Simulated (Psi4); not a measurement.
# CCSD(T)/def2-SVPD run of C2H3NO (Nitrosoethylene)

Aim: the energy change on altering one bond length of C2H3NO (Nitrosoethylene) at CCSD(T)/def2-SVPD, from 2 runs. 

The calculation is run with Psi4 1.11.

### 1 The molecule

C2H3NO has 7 atoms, charge 0, and is taken as a singlet. As SMILES, `C=CN=O`. Geometry: relaxed at PBE0-D4/def2-TZVP. This is one conformer, not always the lowest.

Bond lengths: C1–C2 1.328 Å, C2–N3 1.420 Å, N3–O4 1.204 Å, C1–H5 1.082 Å, C1–H6 1.084 Å, C2–H7 1.088 Å. Angles: C1–C2–N3 116.9°, C2–N3–O4 113.9°, C1–C2–H7 125.8°, N3–C2–H7 117.3°, C2–C1–H5 122.0°, C2–C1–H6 119.3°, H5–C1–H6 118.6°.

### 2 The energy at CCSD(T)/def2-SVPD

calc.dat reads:

```
memory 1.6 GB

molecule m {
  0 1
  C      0.081850     0.997050    -0.386810
  C     -0.095350    -0.104120     0.334780
  N      0.136670    -1.344100    -0.316900
  O     -0.039770    -2.304690     0.387270
  H     -0.071800     1.985550     0.026660
  H      0.389990     0.909370    -1.422820
  H     -0.401600    -0.139060     1.377820
  units angstrom
  symmetry c1
  no_reorient
  no_com
}

set {
  basis def2-SVPD
  puream true
  e_convergence 1e-09
  d_convergence 1e-08
  scf_type pk
  num_frozen_docc 4
}

E, wfn = energy('ccsd(t)', return_wfn=True)
```

Launch:

```console
$ psi4 -n 1 calc.dat calc.out
```

calc.out:

```text
[...]
  Running in c1 symmetry.
[...]
  Nuclear repulsion =  105.234272918868626
[...]
  Multiplicity = 1
[...]
  Nalpha       = 15
  Nbeta        = 15
[...]
    Number of basis functions: 107
[...]
   @RHF iter   1:  -206.45074927412199   -7.80741e-01   3.47075e-03 DIIS/ADIIS
[...]
   @RHF iter  13:  -206.52682648813510   -3.55271e-12   3.32464e-09 DIIS
[...]
    Orbital Energies [Eh]
    ---------------------
    Doubly Occupied:
       1A    -20.627653     2A    -15.703775     3A    -11.287398
       4A    -11.284349     5A     -1.509604     6A     -1.121987
       7A     -0.948898     8A     -0.801074     9A     -0.717091
      10A     -0.692089    11A     -0.610129    12A     -0.608693
      13A     -0.580446    14A     -0.412678    15A     -0.412382
[...]
  @RHF Final Energy:  -206.52682648813510
   => Energetics <=
    Nuclear Repulsion Energy =            105.2342729188686263
    One-Electron Energy =                -488.8857072357430411
    Two-Electron Energy =                 177.1246078287393289
    Total Energy =                       -206.5268264881351001
[...]
 Multipole Moments:
 ------------------------------------------------------------------------------------
     Multipole            Electronic (a.u.)      Nuclear  (a.u.)        Total (a.u.)
 ------------------------------------------------------------------------------------
 L = 1.  Multiply by 2.5417464519 to convert [e a0] to [Debye]
 Dipole X            :         -0.9550018            0.8959570           -0.0590449
 Dipole Y            :         38.6402205          -37.2895499            1.3506706
 Dipole Z            :         -0.9855226            1.0381021            0.0525795
 Magnitude           :                                                    1.3529826
[...]
      * MP2 total energy                      = -207.155456505021249
[...]
      * CCSD total energy                     = -207.181973858545717
[...]
      * CCSD(T) total energy                  = -207.209652537031673
[...]
```

Run time: 51 s. Hardware: 1 thread of Intel Xeon 6975P-C (Granite Rapids), shared host; peak memory 1.3 GiB.

### 3 The distorted shape

calc.in reads:

```
memory 1.6 GB

molecule {
  C      0.158679     0.502777    -0.593555
  C     -0.018521    -0.598393     0.128035
  N      0.213499    -1.838373    -0.523645
  O      0.037059    -2.798963     0.180525
  H     -0.071800     1.985550     0.026660
  H      0.466819     0.415097    -1.629565
  H     -0.324771    -0.633333     1.171075
  symmetry c1
}

set basis def2-SVPD
set puream true
set e_convergence 1e-09
set d_convergence 1e-08
set scf_type pk
set num_frozen_docc 4

energy_value, wavefunction = energy('ccsd(t)', return_wfn=True)
```

Launch:

```console
$ psi4 calc.in calc.out -n 1
```

calc.out:

```text
[...]
  Running in c1 symmetry.
[...]
  Nuclear repulsion =  103.651322930950229
[...]
  Multiplicity = 1
[...]
  Nalpha       = 15
  Nbeta        = 15
[...]
    Number of basis functions: 107
[...]
   @RHF iter   1:  -206.35217180993493   -9.18352e-01   3.46162e-03 ADIIS/DIIS
[...]
   @RHF iter  13:  -206.43602384235442   -2.15152e-11   8.74078e-09 DIIS
[...]
    Orbital Energies [Eh]
    ---------------------
    Doubly Occupied:
       1A    -20.632387     2A    -15.709287     3A    -11.329418
       4A    -11.293034     5A     -1.514088     6A     -1.124604
       7A     -0.934611     8A     -0.799165     9A     -0.715115
      10A     -0.680670    11A     -0.614622    12A     -0.594775
      13A     -0.499116    14A     -0.417840    15A     -0.415241
[...]
  @RHF Final Energy:  -206.43602384235442
   => Energetics <=
    Nuclear Repulsion Energy =            103.6513229309502293
    One-Electron Energy =                -485.6267494370785016
    Two-Electron Energy =                 175.5394026637738421
    Total Energy =                       -206.4360238423544160
[...]
 Multipole Moments:
 ------------------------------------------------------------------------------------
     Multipole            Electronic (a.u.)      Nuclear  (a.u.)        Total (a.u.)
 ------------------------------------------------------------------------------------
 L = 1.  Multiply by 2.5417464519 to convert [e a0] to [Debye]
 Dipole X            :          0.1443649           -0.1979015           -0.0535366
 Dipole Y            :         -3.8580546            5.0975547            1.2395001
 Dipole Z            :         -0.0680968            0.1141430            0.0460461
 Magnitude           :                                                    1.2415099
[...]
      * MP2 total energy                      = -207.074637429288174
[...]
      * CCSD total energy                     = -207.103771863559132
[...]
      * CCSD(T) total energy                  = -207.133494161217868
[...]
```

It took 52 s on 1 thread of Intel Xeon 6975P-C (Granite Rapids), shared host; peak memory 1.3 GiB.

### 4 Results

Level: CCSD(T)/def2-SVPD, 4 core orbitals frozen.

| quantity | value |
| --- | --- |
| first shape: total energy | -207.20965 Eh |
| first shape: HOMO energy (Hartree–Fock orbitals) | -11.22 eV |
| first shape: LUMO energy (Hartree–Fock orbitals) | 1.44 eV |
| first shape: HOMO–LUMO gap (Hartree–Fock orbitals) | 12.66 eV |
| first shape: correlation energy (4 core orbitals frozen) | -682.8 mEh |
| first shape: (T) correction | -27.68 mEh |
| first shape: T1 diagnostic | 0.016 |
| distorted shape: total energy | -207.13349 Eh |
| distorted shape: HOMO energy (Hartree–Fock orbitals) | -11.30 eV |
| distorted shape: LUMO energy (Hartree–Fock orbitals) | 1.36 eV |
| distorted shape: HOMO–LUMO gap (Hartree–Fock orbitals) | 12.66 eV |
| distorted shape: correlation energy (4 core orbitals frozen) | -697.5 mEh |
| distorted shape: (T) correction | -29.72 mEh |
| distorted shape: T1 diagnostic | 0.017 |
| energy change with the C1–H5 bond stretched from 1.082 to 1.624 Å | 2.072 eV |

In words: With the C1–H5 bond stretched from 1.082 to 1.624 Å the energy rises by 2.07 eV (200 kJ/mol). The first shape isn't relaxed at this level, so the change isn't measured from a minimum. The triples (first shape) make up 4.1 % of the correlation energy. The triples (distorted shape) make up 4.3 % of the correlation energy.
